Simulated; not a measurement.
Input (PBE0/STO-3G):

Input:
```yaml
crystal:
  periodic: [false, false, false]
  atoms:
    - {symbol: C, position_ang: [0.11017686, -0.00298019, 1.00069413]}
    - {symbol: C, position_ang: [0.00657930, -0.64353847, -0.44488908]}
    - {symbol: C, position_ang: [-0.02122354, 0.64794511, -0.43798179]}
    - {symbol: H, position_ang: [-0.92943803, -0.02760792, 1.42083811]}
    - {symbol: H, position_ang: [0.21074686, -1.50598837, -1.07199433]}
    - {symbol: H, position_ang: [0.14549544, 1.52503758, -1.05578336]}
basis:
  gaussian:
    orbitals: STO-3G
hamiltonian:
  xc: {name: PBE0}
total_charge: -1
```

End of the output:

```
Functional definition: PBE0
integrals: 0.01 GiB planned
246 factors; integrals over basis functions are off by at most 3.6e-5 eV
mean field: 0.06 GiB planned
mean field evaluation 1: about -3106.1144 eV, gradient 1.9e1 eV
mean field evaluation 2: about -3106.3389 eV, gradient 1.8e1 eV
mean field evaluation 4: about -3107.4173 eV, gradient 1.8e-1 eV
mean field evaluation 8: about -3107.3749 eV, gradient 3.1e-4 eV
mean field -3107.37486149 eV, -114.1939199055 hartree, gradient 1.9e-6 eV, S^2 0.000000; 0 other end points of the search recorded, 0 dependent functions left out
reference -3107.37487329 eV, -114.1939203392 hartree; 11, 11 occupied and 7, 7 virtual orbitals, 246 factors
Total energy: -3107.37487329 eV, -114.1939203392 hartree
```
